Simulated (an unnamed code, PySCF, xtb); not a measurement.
Bonds broken one at a time in the series Al Cl-Br. All species are isolated molecules in the gas phase. Strings in code marks are SMILES. Quantity: homolytic bond dissociation enthalpy at 298 K (no spin–orbit term). Thermal and zero-point terms are GFN2-xTB rigid-rotor harmonic values (xtb). Level 1: PBE-D3(BJ)/def2-TZVP // TPSSh-D3(BJ)/def2-TZVP (PySCF). Level 2: frozen-core CCSD(T)/cc-pVTZ // TPSSh-D3(BJ)/def2-TZVP (unnamed code).

```json
[
 {"case": "Br–Al bond of `[Br][Al]([Br])[Br]`, giving `[Br]` and `[Br][Al][Br]`", "level 1 (kcal/mol)": "98.0", "level 2 (kcal/mol)": "99.4"},
 {"case": "Al–Br bond of `[Cl][Al]([Br])[Br]`, giving `[Br]` and `[Cl][Al][Br]`", "level 1 (kcal/mol)": "98.8", "level 2 (kcal/mol)": "100.0"},
 {"case": "Al–Br bond of `[Cl][Al]([Cl])[Br]`, giving `[Br]` and `[Cl][Al][Cl]`", "level 1 (kcal/mol)": "99.6", "level 2 (kcal/mol)": "100.6"},
 {"case": "Cl–Al bond of `[Cl][Al]([Br])[Br]`, giving `[Br][Al][Br]` and `[Cl]`", "level 1 (kcal/mol)": "111.1", "level 2 (kcal/mol)": "withheld"},
 {"case": "Cl–Al bond of `[Cl][Al]([Cl])[Br]`, giving `[Cl]` and `[Cl][Al][Br]`", "level 1 (kcal/mol)": "112.0", "level 2 (kcal/mol)": "111.5"},
 {"case": "Cl–Al bond of `[Cl][Al]([Cl])[Cl]`, giving `[Cl]` and `[Cl][Al][Cl]`", "level 1 (kcal/mol)": "112.9", "level 2 (kcal/mol)": "112.1"}
]
```

Fit level 2 = a + b·x to the 5 complete rows by least squares, with x = level 1 in kcal/mol. Give a, b and the rms residual, and predict the withheld value.

Means of the 5 rows: x̄ = 104.26, ȳ = 104.72 kcal/mol. Σ(x − x̄)² = 225.27 and Σ(x − x̄)(y − ȳ) = 194.51, so b = 0.863 and a = ȳ − b·x̄ = 14.74 kcal/mol. The rms residual is 0.08 kcal/mol. At x = 111.1 the line gives 110.6 kcal/mol. The run for Cl–Al bond of `[Cl][Al]([Br])[Br]`, giving `[Br][Al][Br]` and `[Cl]` gave 110.9 kcal/mol, so the line is off by 0.3 kcal/mol, more than twice the rms residual.

Codes: unnamed code, PySCF, xtb.
